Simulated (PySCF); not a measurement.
Singlet and triplet states: diradicals and antiaromatic rings. Isolated molecules, 0 K electronic values unless said otherwise. Strings in code marks are SMILES.

The numbers are results of PBE-D3(BJ)/def2-TZVP // B3LYP-D3(BJ)/def2-TZVP run with PySCF 2.14.0, not measurements. 

| species | dipole moment (D) | highest occupied spin orbital (eV) |
|---|---|---|
| multiplicity 3 (`[CH2]CC[CH2]`) | 0.00 | ___ |
| multiplicity 3 (`[CH2]C(=O)[CH2]`) | 2.72 | -5.70 |
| multiplicity 1 (`[CH2]S[CH2]`) | 0.29 | – |
| multiplicity 1 (`C1=C[CH-]1`) | – | – |
| multiplicity 3 (`C1=C[CH-]1`) | – | 2.85 |
| multiplicity 3 (`[c]1c[c]ccc1`) | 0.90 | -5.12 |
| multiplicity 3 (`c1c[c]cc[c]1`) | ___ | -5.27 |
| multiplicity 3 (`[CH2]C(=C)C([CH2])=C`) | ___ | -4.65 |

Q: Fill in the missing entries.

A: 
- multiplicity 3 (`[CH2]CC[CH2]`), highest occupied spin orbital (eV): -4.57
- multiplicity 3 (`c1c[c]cc[c]1`), dipole moment (D): 0.00
- multiplicity 3 (`[CH2]C(=C)C([CH2])=C`), dipole moment (D): 0.00
